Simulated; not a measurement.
# Lattice constants (Å) in related cells

A. NbC (rock salt, Fm-3m)
B. TaC (rock salt, Fm-3m)
C. HfC (rock salt, Fm-3m)

Plane-wave PAW calculations with the program, its PAW set soft_1. Each column's cells are at rest at that level. Cells are local rest points, mostly with their start's symmetry. Distinct lengths of the conventional cell; for sheets those of the run's cell.

| system | PBE | r2SCAN (own geometry) |
|---|---|---|
| A | 4.485 | 4.482 |
| B | 4.476 | 4.463 |
| C | 4.652 | 4.641 |

With PBE the first length is lowest for B and highest for C. With r2SCAN (own geometry) the first length is lowest for B and highest for C.
